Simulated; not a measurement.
Singlet and triplet states: CXY, Y = methyl. Gas-phase values, no solvent. Strings in code marks are SMILES.

Quantity: adiabatic spin-state energy, in kcal/mol.

Level 1: frozen-core fic-MRCISD+Q@CASSCF(2e,2o)/cc-pVTZ // B3LYP-D3(BJ)/def2-TZVP
Level 2: LDA/cc-pVTZ // B3LYP-D3(BJ)/def2-TZVP
Level 3: PBE/cc-pVTZ // B3LYP-D3(BJ)/def2-TZVP
Level 4: r2SCAN0/cc-pVTZ // B3LYP-D3(BJ)/def2-TZVP

| species | level 2 | level 3 | level 4 |
|---|---|---|---|
| `B[C]C`: multiplicity 3 minus multiplicity 1 | 24.9 | 17.7 | 7.80 |
| `C[C]C`: multiplicity 3 minus multiplicity 1 | 2.89 | -1.42 | -9.17 |
| `[C-]#[N+][C]C`: multiplicity 3 minus multiplicity 1 | 0.63 | -1.54 | -8.15 |

Q: What does level 1 give for each?

A: 
- `B[C]C`: multiplicity 3 minus multiplicity 1: 12.9
- `C[C]C`: multiplicity 3 minus multiplicity 1: 0.94
- `[C-]#[N+][C]C`: multiplicity 3 minus multiplicity 1: 5.95
